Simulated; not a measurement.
Reaction: CH3NO (SMILES NC=O) → CH2NO (SMILES [NH]C=O, doublet) + H (doublet) (the H-N bond breaks)
Each species at its own B3LYP-D3(BJ)/def2-TZVP minimum, one conformer. The radical's is a twisted one, with the N-H bond far out of the N-C-O plane; planar forms, which may lie lower and would then give a smaller bond energy, aren't included.

Quantity: bond dissociation energy (enthalpy at 298 K, B3LYP-D3(BJ) rigid-rotor harmonic-oscillator terms), in kcal/mol. Radicals and triplets start from unrestricted determinants; spin-orbit coupling is neglected. CBS(X,Y): correlation extrapolated as X^-3, Hartree-Fock from the larger set. A bracket is a step between two methods taken in the basis named. The functionals are non-relativistic, so their misses hold any scalar relativity. Double hybrids freeze cores in their MP2 part. 'core' is core correlation in cc-pwCVTZ, 'X2C' scalar relativity in cc-pVTZ-DK, both at CCSD(T). For partners of very few electrons the exact lower level stands in for a higher one.

CCSD(T)/CBS(cc-pVTZ,cc-pVQZ) + [CCSDT(Q) - CCSD(T)]/cc-pVDZ + core + X2C gives 115.4 kcal/mol.

Problem. How far off this value is PBE/def2-TZVPD, in which direction, and which of these levels come nearer: r2SCAN/def2-TZVPD, B3LYP/def2-TZVPD, PBE0/def2-TZVPD, B2PLYP/def2-TZVPD, CCSD(T)/CBS(cc-pVTZ,cc-pVQZ) + core + X2C?

Solution. PBE gives 111.7 kcal/mol, 3.7 kcal/mol below it. Differences of the others: r2SCAN/def2-TZVPD -5.3; B3LYP/def2-TZVPD -3.1; PBE0/def2-TZVPD -3.9; B2PLYP/def2-TZVPD -2.7; CCSD(T)/CBS(cc-pVTZ,cc-pVQZ) + core + X2C 0.1 kcal/mol. Nearer than PBE: B3LYP/def2-TZVPD, B2PLYP/def2-TZVPD, CCSD(T)/CBS(cc-pVTZ,cc-pVQZ) + core + X2C.
